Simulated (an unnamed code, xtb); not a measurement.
Pulling on the C1–O2 bond in CH2O (SMILES C=O) (multiplicity 1 held, fragments rigid). Energies count from the point at 1.199 Å.
Geometry at that point (charge 0, multiplicity 1):
```xyz
4

C     -0.5167     0.0983     0.0005
O      0.6610    -0.1258    -0.0006
H     -1.2694    -0.7141     0.0007
H     -0.9186     1.1303     0.0013
```

```json
[
 {"level": "GFN2-xTB", "energy at R = 3.836 Å (kcal/mol)": "263.44", "cost": "-"},
 {"level": "R-HF/cc-pVDZ", "energy at R = 3.836 Å (kcal/mol)": "208.32", "cost": "-"},
 {"level": "U-HF/cc-pVDZ", "energy at R = 3.836 Å (kcal/mol)": "101.83", "cost": "-"},
 {"level": "R-MP2/cc-pVDZ", "energy at R = 3.836 Å (kcal/mol)": "263.10", "cost": "-"},
 {"level": "U-MP2/cc-pVDZ", "energy at R = 3.836 Å (kcal/mol)": "177.40", "cost": "-"},
 {"level": "R-SCS-MP2/cc-pVDZ", "energy at R = 3.836 Å (kcal/mol)": "252.33", "cost": "-"},
 {"level": "U-SCS-MP2/cc-pVDZ", "energy at R = 3.836 Å (kcal/mol)": "175.46", "cost": "-"},
 {"level": "U-CCSD/cc-pVDZ", "energy at R = 3.836 Å (kcal/mol)": "165.21", "cost": "-"},
 {"level": "U-CCSD(T)/cc-pVDZ", "energy at R = 3.836 Å (kcal/mol)": "169.75", "cost": "-"},
 {"level": "CASSCF(4,4)/cc-pVDZ", "energy at R = 3.836 Å (kcal/mol)": "152.56", "cost": "-"},
 {"level": "SC-NEVPT2 on CASSCF(4,4)/cc-pVDZ", "energy at R = 3.836 Å (kcal/mol)": "171.27", "cost": "×1"},
 {"level": "FIC-NEVPT4(SD) on CASSCF(4,4)/cc-pVDZ", "energy at R = 3.836 Å (kcal/mol)": "168.42", "cost": "×2"},
 {"level": "FIC-MRCISD on CASSCF(4,4)/cc-pVDZ", "energy at R = 3.836 Å (kcal/mol)": "167.78", "cost": "-"},
 {"level": "FIC-MRCISD+Q on CASSCF(4,4)/cc-pVDZ", "energy at R = 3.836 Å (kcal/mol)": "169.19", "cost": "×3"}
]
```

The rows run from 101.83 (U-HF/cc-pVDZ) to 263.44 kcal/mol (GFN2-xTB). In cc-pVDZ the value moves U-HF 101.83, U-MP2 177.40, U-CCSD 165.21, U-CCSD(T) 169.75, a shift of 67.92 from U-HF to U-CCSD(T).

Restricted levels (R-, RO-) in cc, def2 and unpolarised 6-31G sets keep to the state of the molecule at rest. U- levels take the lowest unrestricted solution at each point, which mixes spins at long bonds. Active spaces are followed from a long bond inwards. Curves can end on different states.

Frozen-core correlation.

Doubts at one or more of the structures used: a restricted determinant that unrestricted orbitals would lower (R-HF/cc-pVDZ, R-MP2/cc-pVDZ, R-SCS-MP2/cc-pVDZ); a spin-contaminated determinant (U-HF/cc-pVDZ, U-MP2/cc-pVDZ, U-SCS-MP2/cc-pVDZ, U-CCSD/cc-pVDZ, U-CCSD(T)/cc-pVDZ).

Codes used: unnamed code (Gaussian basis) for Hartree–Fock, density functionals and correlated methods; xtb for the GFN methods.  The GFN methods have no spin term and hold the electronic entropy of 300 K.

Costs are rough ratios of core time to SC-NEVPT2 on CASSCF(4,4)/cc-pVDZ (about 0.4 s over the structures, on one shared machine); a dash marks a level with no comparable run of its own.

The unnamed code is a program for electronic structure.
